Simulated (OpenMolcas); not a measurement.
# HS (SMILES [SH]), step by step

We compute a series of 9 runs (ROHF/3-21G, CASSCF(7,5)/3-21G, CASPT2(7,5)/3-21G, CASPT2[IPEA 0](7,5)/3-21G, SC-NEVPT2(7,5)/3-21G, PC-NEVPT2(7,5)/3-21G, MC-PDFT[tPBE](7,5)/3-21G, MRCI(7,5)/3-21G, and more) of HS. 

The calculation is run with OpenMolcas 26.06.

## Step 1: Starting point

HS: 2 atoms, total charge 0, spin state doublet. As SMILES, `[SH]`. The S1–H2 distance was set to 1.995 Å, away from the relaxed value.

Bond lengths: S1–H2 1.995 Å.

## Step 2: The energy at ROHF/3-21G (run 1)

Contents of step1.input:

```
&GATEWAY
  BasLib
  $CurrDir
  Coord
  2
  angstrom
  S        1.136061      -0.371353       0.584201
  H       -0.568010       0.185670      -0.292090
  Basis
  3-21G
  Group
  NoSym

&SEWARD

&SCF
  UHF
  Spin
  2
  PrOrbitals
  1 1

&RASSCF
  FileOrb
  $Project.UnaOrb
  Spin
  2
  Nactel
  1 0 0
  Inactive
  8
  Ras2
  1
  OutOrbitals
  Canonical
  OrbListing
  Nothing
```

The basis set 3-21G is read from a file made from the Basis Set Exchange's data (not shown).

Started as:

```
export MOLCAS_MEM=1860
pymolcas step1.input > step1.log
```

The log of the run:

```text
--- Start Module: gateway ---
[...]
--- Stop Module: gateway /rc=_RC_ALL_IS_WELL_ ---
[...]
      Basis functions           15
[...]
--- Start Module: scf ---
[...]
       Convergence after  24 Iterations
[...]
::    Total SCF energy                               -396.0478055668
[...]
      Total spin, S                                     0.6915625988
[...]
--- Stop Module: scf /rc=_RC_ALL_IS_WELL_ ---
--- Start Module: rasscf ---
[...]
      Number of active orbitals                  1
[...]
      Spin quantum number                      0.5
[...]
      Active orbitals                            1
[...]
      Number of CSFs                             1
[...]
      Number of root(s) required                 1
[...]
      Convergence after  9 iterations
[...]
      printout of CI-coefficients larger than  0.05 for root  1
      energy=    -396.044165
      conf/sym  1     Coeff  Weight
             1  u   1.00000 1.00000
      Natural orbitals and occupation numbers for root  1
      sym 1:   1.000000
      ************************************************************************************************************************
      *                                                    Final results                                                     *
[...]
::    RASSCF root number  1 Total energy:   -396.04416465
[...]
      Total electronic charge=   17.000000
      Total            charge=   -0.000000
[...]
      Dipole Moment (debye):
      Origin of the operator (angstrom)=    1.0840   -0.3543    0.5574
                   X= -8.2567E-01               Y=  2.6989E-01               Z= -4.2459E-01           Total=  9.6688E-01
      Quadrupole Moment (debye*angstrom):
[...]
--- Stop Module: rasscf /rc=_RC_ALL_IS_WELL_ ---
[...]
```

Wall time 1.7 s (1 thread of Intel Xeon 6975P-C (Granite Rapids), shared host); peak memory 0.37 GiB.

## Step 3: A single-point energy at CASSCF(7,5)/3-21G (run 2)

Contents of step2.input:

```
* HS CASSCF
>>> EXPORT MOLCAS_PRINT=2

&GATEWAY
  BasLib = $CurrDir
  Coord
  2
  angstrom
  S        1.136061      -0.371353       0.584201
  H       -0.568010       0.185670      -0.292090
  Basis = 3-21G
  Group = NoSym

&SEWARD

&RASSCF
  FileOrb = $CurrDir/step1.RasOrb
  Spin = 2
  Nactel = 7 0 0
  Inactive = 5
  Ras2 = 5
  OrbListing = Nothing
```

The basis set 3-21G is read from a file made from the Basis Set Exchange's data (not shown).

Started as:

```
export MOLCAS_MEM=1860
pymolcas step2.input > step2.log
```

The log of the run:

```text
--- Start Module: gateway ---
[...]
--- Stop Module: gateway /rc=_RC_ALL_IS_WELL_ ---
--- Start Module: seward ---
[...]
      Basis functions           15
--- Stop Module: seward /rc=_RC_ALL_IS_WELL_ ---
--- Start Module: rasscf ---
[...]
      Number of active orbitals                  5
[...]
      Spin quantum number                      0.5
[...]
      Active orbitals                            5
[...]
      Number of CSFs                            40
[...]
      Number of root(s) required                 1
[...]
      Convergence after  7 iterations
[...]
      printout of CI-coefficients larger than  0.05 for root  1
      energy=    -396.094170
      conf/sym  11111     Coeff  Weight
             1  222u0  -0.94748 0.89772
             8  2u2du  -0.11436 0.01308
             9  2u2ud  -0.06595 0.00435
            22  202u2  -0.28980 0.08399
      Natural orbitals and occupation numbers for root  1
      sym 1:   1.998897   1.814563   1.999614   1.000000   0.186925
      ************************************************************************************************************************
      *                                                    Final results                                                     *
[...]
::    RASSCF root number  1 Total energy:   -396.09416976
[...]
      Total electronic charge=   17.000000
      Total            charge=   -0.000000
[...]
      Dipole Moment (debye):
      Origin of the operator (angstrom)=    1.0840   -0.3543    0.5574
                   X= -4.7208E-01               Y=  1.5431E-01               Z= -2.4276E-01           Total=  5.5281E-01
      Quadrupole Moment (debye*angstrom):
[...]
--- Stop Module: rasscf /rc=_RC_ALL_IS_WELL_ ---
[...]
```

Wall time 1.2 s (1 thread of Intel Xeon 6975P-C (Granite Rapids), shared host); peak memory 0.37 GiB.

Runs 3 to 4 aren't shown in full; the table further down has their settings and results.

## Step 4: The energy at SC-NEVPT2(7,5)/3-21G (run 5)

Contents of step5.input:

```
&GATEWAY
 BasLib=$CurrDir
 Coord
 2
 angstrom
 S        1.136061      -0.371353       0.584201
 H       -0.568010       0.185670      -0.292090
 Basis=3-21G
 Group=NoSym

&SEWARD

&RASSCF
 FileOrb=$CurrDir/step2.RasOrb
 Spin=2
 Nactel=7 0 0
 Inactive=5
 Ras2=5
 OrbListing=Nothing

&CASPT2
 SC-NEVPT2
 Frozen=5
```

The basis set 3-21G is read from a file made from the Basis Set Exchange's data (not shown).

Started as:

```
export MOLCAS_MEM=1860
pymolcas step5.input > step5.log
```

The log of the run:

```text
--- Start Module: gateway ---
[...]
--- Stop Module: gateway /rc=_RC_ALL_IS_WELL_ ---
[...]
      Basis functions           15
[...]
--- Start Module: rasscf ---
[...]
      Number of active orbitals                  5
[...]
      Spin quantum number                      0.5
[...]
      Active orbitals                            5
[...]
      Number of CSFs                            40
[...]
      Number of root(s) required                 1
[...]
      Convergence after  4 iterations
[...]
      printout of CI-coefficients larger than  0.05 for root  1
      energy=    -396.094170
      conf/sym  11111     Coeff  Weight
             1  222u0  -0.94748 0.89772
             8  2u2du  -0.11436 0.01308
             9  2u2ud  -0.06595 0.00435
            22  202u2  -0.28980 0.08399
      Natural orbitals and occupation numbers for root  1
      sym 1:   1.998897   1.814563   1.999614   1.000000   0.186926
      ************************************************************************************************************************
      *                                                    Final results                                                     *
[...]
::    RASSCF root number  1 Total energy:   -396.09416976
[...]
      Total electronic charge=   17.000000
      Total            charge=   -0.000000
[...]
      Dipole Moment (debye):
      Origin of the operator (angstrom)=    1.0840   -0.3543    0.5574
                   X= -4.7207E-01               Y=  1.5431E-01               Z= -2.4276E-01           Total=  5.5281E-01
      Quadrupole Moment (debye*angstrom):
[...]
--- Stop Module: rasscf /rc=_RC_ALL_IS_WELL_ ---
--- Start Module: caspt2 ---
[...]
 ###    WARNING: User changed nr of frozen orbitals.                         ###
 ###############################################################################
[...]
      E2 (Variational):          -0.0215317915
[...]
      E2 (Variational):          -0.0212287730
      Total energy:            -396.1153985376
[...]
      Reference weight:           0.99169
[...]
::    SC-NEVPT2 Root  1     Total energy:   -396.11539854
[...]
--- Stop Module: caspt2 /rc=_RC_ALL_IS_WELL_ ---
[...]
```

Run time: 1.2 s. Hardware: 1 thread of Intel Xeon 6975P-C (Granite Rapids), shared host; peak memory 0.37 GiB.

Runs 6 to 8 aren't shown in full; the table further down has their settings and results.

## Step 5: A single-point energy at MRACPF(7,5)/3-21G (run 9)

Contents of step9.inp:

```
>>> EXPORT MOLCAS_PRINT=2

&GATEWAY
  BASLIB=$CurrDir
  COORD
  2
  angstrom
  S        1.136061      -0.371353       0.584201
  H       -0.568010       0.185670      -0.292090
  BASIS=3-21G
  GROUP=NoSym

&SEWARD

&RASSCF
  FILEORB=$CurrDir/step2.RasOrb
  SPIN=2
  NACTEL=7 0 0
  INACTIVE=5
  RAS2=5
  ORBLISTING=Nothing

&MOTRA
  LUMORB
  FROZEN=5

&GUGA
  ELECTRONS=7
  SPIN=2
  INACTIVE=0
  ACTIVE=5
  CIALL=1

&MRCI
  ACPF
```

The basis set 3-21G is read from a file made from the Basis Set Exchange's data (not shown).

Started as:

```
export MOLCAS_MEM=1860
pymolcas step9.inp > step9.log
```

The log of the run:

```text
--- Start Module: gateway ---
[...]
--- Stop Module: gateway /rc=_RC_ALL_IS_WELL_ ---
[...]
      Basis functions           15
[...]
      Number of active orbitals                  5
[...]
      Spin quantum number                      0.5
[...]
      Active orbitals                            5
[...]
      Number of CSFs                            40
[...]
      Number of root(s) required                 1
[...]
      Convergence after  4 iterations
[...]
      printout of CI-coefficients larger than  0.05 for root  1
      energy=    -396.094170
      conf/sym  11111     Coeff  Weight
             1  222u0  -0.94748 0.89772
             8  2u2du  -0.11436 0.01308
             9  2u2ud  -0.06595 0.00435
            22  202u2  -0.28980 0.08399
      Natural orbitals and occupation numbers for root  1
      sym 1:   1.998897   1.814563   1.999614   1.000000   0.186926
      ************************************************************************************************************************
      *                                                    Final results                                                     *
[...]
::    RASSCF root number  1 Total energy:   -396.09416976
[...]
      Dipole Moment (debye):
      Origin of the operator (angstrom)=    1.0840   -0.3543    0.5574
                   X= -4.7207E-01               Y=  1.5431E-01               Z= -2.4276E-01           Total=  5.5281E-01
      Quadrupole Moment (debye*angstrom):
[...]
      *** WARNING: Default frozen orbitals is overwritten by user input.
      *** Default values:   5
[...]
--- Start Module: guga ---
[...]
--- Stop Module: guga /rc=_RC_ALL_IS_WELL_ ---
--- Start Module: mrci ---
[...]
       USE THE DEFAULT ACPF G-VALUE GFAC=  0.28571428571428570
[...]
    MR ACPF CALCULATION.
[...]
            REFERENCE CI ENERGY:  -396.09416976
[...]
        ACPF CORRELATION ENERGY:    -0.02962205
                    ACPF ENERGY:  -396.12379181
[...]
      Total electronic charge=   17.000000
      Total            charge=   -0.000000
[...]
  ACPF State   1     Total energy:   -396.12379181
[...]
--- Stop Module: mrci /rc=_RC_ALL_IS_WELL_ ---
[...]
```

Wall time 1.2 s (1 thread of Intel Xeon 6975P-C (Granite Rapids), shared host); peak memory 0.37 GiB.

## Step 6: All runs side by side

| run | level | active rule | inactive | energy (Eh) | dipole moment (D) of the reference | wall time |
| --- | --- | --- | --- | --- | --- | --- |
| 1 | ROHF/3-21G | – | – | -396.044165 | 0.97 | 1.7 s |
| 2 | CASSCF(7,5)/3-21G | full valence | 5 | -396.094170 | 0.55 | 1.2 s |
| 3 | CASPT2(7,5)/3-21G | full valence | 5 | -396.118509 | 0.55 | 1.2 s |
| 4 | CASPT2[IPEA 0](7,5)/3-21G | full valence | 5 | -396.119345 | 0.55 | 1.2 s |
| 5 | SC-NEVPT2(7,5)/3-21G | full valence | 5 | -396.115399 | 0.55 | 1.2 s |
| 6 | PC-NEVPT2(7,5)/3-21G | full valence | 5 | -396.115702 | 0.55 | 1.2 s |
| 7 | MC-PDFT[tPBE](7,5)/3-21G | full valence | 5 | -396.516006 | 0.55 | 1.3 s |
| 8 | MRCI(7,5)/3-21G | full valence | 5 | -396.123457 | 0.55 | 1.2 s |
| 9 | MRACPF(7,5)/3-21G | full valence | 5 | -396.123792 | 0.55 | 1.2 s |

## Step 7: Outcome

| quantity | value |
| --- | --- |
| run 9, MRACPF(7,5)/3-21G: total energy | -396.12379 Eh |
| run 9, MRACPF(7,5)/3-21G: dipole moment (CASSCF density) | 0.55 D |

What this shows: Below the ROHF energy at the same shape and in the same basis (3-21G): CASSCF(7,5) -50.0 mEh; CASPT2(7,5) -74.3 mEh; CASPT2[IPEA 0](7,5) -75.2 mEh; SC-NEVPT2(7,5) -71.2 mEh; PC-NEVPT2(7,5) -71.5 mEh; MRCI(7,5) -79.3 mEh. Active-space methods hold only the correlation inside their space unless a perturbation or CI step follows. All runs together took 11 s, the longest 1.7 s.
